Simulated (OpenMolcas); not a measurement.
**C4H5N (cyclopropanecarbonitrile): MP2/cc-pVDZ**

What is the energy change on altering one bond length of C4H5N (cyclopropanecarbonitrile) at MP2/cc-pVDZ? 

Program for the calculation: OpenMolcas 26.06.

## Step 1: The molecule

C4H5N: 10 atoms, total charge 0, spin state singlet. SMILES: `N#CC1CC1`. The shape is that of a GFN2-xTB optimisation.

Bond lengths: N1–C2 1.145 Å, C2–C3 1.420 Å, C3–C4 1.510 Å, C3–C5 1.510 Å, C4–C5 1.490 Å, C3–H6 1.084 Å, C4–H7 1.079 Å, C4–H8 1.080 Å, C5–H9 1.080 Å, C5–H10 1.079 Å. Some angles: N1–C2–C3 179.6°, C2–C3–C4 118.6°, C2–C3–C5 118.5°, C4–C3–C5 59.1°, C3–C4–C5 60.4°, C3–C5–C4 60.4°, C2–C3–H6 113.6°, C4–C3–H6 118.3°, C5–C3–H6 118.4°, C3–C4–H7 117.3°.

## Step 2: The energy at MP2/cc-pVDZ

job.inp

```
&GATEWAY
BASLIB=$CurrDir
COORD
10
bohr
N     -1.52313815    -3.00714008     4.02679850
C     -0.42131444    -1.93003398     2.50798782
C      0.92980195    -0.58407655     0.62094511
C     -0.27854563    -0.24318885    -1.94052196
C     -0.05623825     1.96295301    -0.20452506
H      2.95727021    -0.85959862     0.71083938
H      0.94261429    -0.34249396    -3.57141230
H     -2.12325848    -1.06463390    -2.23201222
H     -1.74790218     2.65823994     0.69959551
H      1.32071069     3.40997300    -0.61767588
BASIS=cc-pVDZ
GROUP=NoSym
&SEWARD
&SCF
PRORBITALS=1 1
&MBPT2
FROZEN=5
```

The basis set cc-pVDZ is read from a file made from the Basis Set Exchange's data (not shown).

Launch:

```console
$ export MOLCAS_MEM=1860
$ pymolcas job.inp > job.log
```

Output (excerpt; [...] marks lines left out):

```text
--- Start Module: gateway ---
[...]
--- Stop Module: gateway /rc=_RC_ALL_IS_WELL_ ---
[...]
      Basis functions           95
[...]
--- Start Module: scf ---
[...]
       Convergence after  13 Iterations
[...]
::    Total SCF energy                               -208.8093917913
[...]
      Total spin, S                                     0.0000000000
[...]
      Total electronic charge=   36.000000
      Total            charge=   -0.000000
[...]
      Dipole Moment (debye):
      Origin of the operator (angstrom)=   -0.1412   -0.3774    0.4984
                   X=  1.7488E+00               Y=  2.3405E+00               Z= -3.2083E+00           Total=  4.3393E+00
      Quadrupole Moment (debye*angstrom):
[...]
--- Stop Module: scf /rc=_RC_ALL_IS_WELL_ ---
[...]
--- Start Module: mbpt2 ---
[...]
WARNING!
Default frozen orbitals as non valence orbitals is overwritten by user input.
Default values:   5
[...]
       Reference weight ( Cref**2 )         =        0.80237
::    Total MBPT2 energy                             -209.4943554753
[...]
      Total MBPT2 calculations                           0.37      0.42
--- Stop Module: mbpt2 /rc=_RC_ALL_IS_WELL_ ---
[...]
```

Wall time 8.7 s (1 thread of Arm Neoverse V1, shared host); peak memory 0.52 GiB.

## Step 3: The distorted shape at the same level

job.inp

```
>>> EXPORT MOLCAS_PRINT=2
&GATEWAY
BasLib
$CurrDir
Coord
10
bohr
N     -1.66080281    -3.15180995     4.06810414
C     -0.55897910    -2.07470386     2.54929345
C      0.79213729    -0.72874642     0.66225074
C     -0.41621029    -0.38785873    -1.89921633
C     -0.19390291     1.81828314    -0.16321942
H      2.81960555    -1.00426849     0.75214501
H      0.80494963    -0.48716384    -3.53010667
H     -2.26092314    -1.20930378    -2.19070658
H     -1.88556684     2.51357007     0.74090114
H      1.32071069     3.40997300    -0.61767588
Basis
cc-pVDZ
Group
NoSym
&SEWARD
&SCF
PrOrbitals
1 1
&MBPT2
Frozen
5
```

The basis set cc-pVDZ is read from a file made from the Basis Set Exchange's data (not shown).

Launch:

```console
$ export MOLCAS_MEM=1860
$ pymolcas job.inp > job.log
```

Output (excerpt; [...] marks lines left out):

```text
--- Start Module: gateway ---
[...]
--- Stop Module: gateway /rc=_RC_ALL_IS_WELL_ ---
[...]
      Basis functions           95
[...]
--- Start Module: scf ---
[...]
       Convergence after  13 Iterations
[...]
::    Total SCF energy                               -208.8029378222
[...]
      Total spin, S                                     0.0000000000
[...]
      Total electronic charge=   36.000000
      Total            charge=   -0.000000
[...]
      Dipole Moment (debye):
      Origin of the operator (angstrom)=   -0.2129   -0.4528    0.5199
                   X=  1.7226E+00               Y=  2.2795E+00               Z= -3.1997E+00           Total=  4.2897E+00
      Quadrupole Moment (debye*angstrom):
[...]
--- Stop Module: scf /rc=_RC_ALL_IS_WELL_ ---
[...]
--- Start Module: mbpt2 ---
[...]
WARNING!
Default frozen orbitals as non valence orbitals is overwritten by user input.
Default values:   5
[...]
       Reference weight ( Cref**2 )         =        0.80111
::    Total MBPT2 energy                             -209.4895545750
[...]
      Total MBPT2 calculations                           0.37      0.42
--- Stop Module: mbpt2 /rc=_RC_ALL_IS_WELL_ ---
[...]
```

Wall time 9 s (1 thread of Arm Neoverse V1, shared host); peak memory 0.52 GiB.

## Step 4: Outcome

At MP2/cc-pVDZ, 5 core orbitals frozen:

```
                                                          quantity          value
                                         first shape: total energy  -209.49436 Eh
                   first shape: dipole moment (mean-field density)         4.34 D
                  first shape: HOMO energy (Hartree–Fock orbitals)      -11.35 eV
                  first shape: LUMO energy (Hartree–Fock orbitals)        4.28 eV
                first shape: HOMO–LUMO gap (Hartree–Fock orbitals)       15.63 eV
          first shape: correlation energy (5 core orbitals frozen)     -685.0 mEh
                                     distorted shape: total energy  -209.48955 Eh
               distorted shape: dipole moment (mean-field density)         4.29 D
              distorted shape: HOMO energy (Hartree–Fock orbitals)      -11.35 eV
              distorted shape: LUMO energy (Hartree–Fock orbitals)        4.15 eV
            distorted shape: HOMO–LUMO gap (Hartree–Fock orbitals)       15.50 eV
      distorted shape: correlation energy (5 core orbitals frozen)     -686.6 mEh
energy change with the C5–H10 bond stretched from 1.079 to 1.187 Å       0.131 eV
```

**Reading.** With the C5–H10 bond stretched from 1.079 to 1.187 Å the energy rises by 0.13 eV (3.0 kcal/mol). The first shape isn't relaxed at this level, so the change isn't measured from a minimum. Mulliken charges (distorted shape) of the mean-field density run from -0.18 on N1 to +0.09 on H10.
